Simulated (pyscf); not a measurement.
Thermochemistry of product channels of H₂C=C(F)–F on the singlet surface, in kJ/mol, from CCSD(T)/def2-TZVPP + ΔMP2(QZVPP) energies (ideal gas, 1 atm, RRHO with modes under 100 cm⁻¹ raised to 100, one conformer, R ln 2 for rigid chiral ones). Optimised with ωB97X-D3(BJ)/def2-SVP in PySCF. MP2 and CC: frozen core, UHF for open shells. ΔMP2 is the change of the MP2 total energy from the triple- to the quadruple-zeta basis.

| products | ΔE | ΔH(298 K) | ΔG(600 K) | ΔG(1200 K) |
|---|---|---|---|---|
| HC≡C–F + hydrogen fluoride (HF) | +193.5 | +183.1 | +99.1 | +11.4 |
| trans-F–CH=CH–F | +43.8 | +44.6 | +42.9 | +41.6 |

These are energies of the channels, which say nothing of barriers. The CCSD(T) − MP2 part came from the unnamed code, without density fitting, on the same reference.
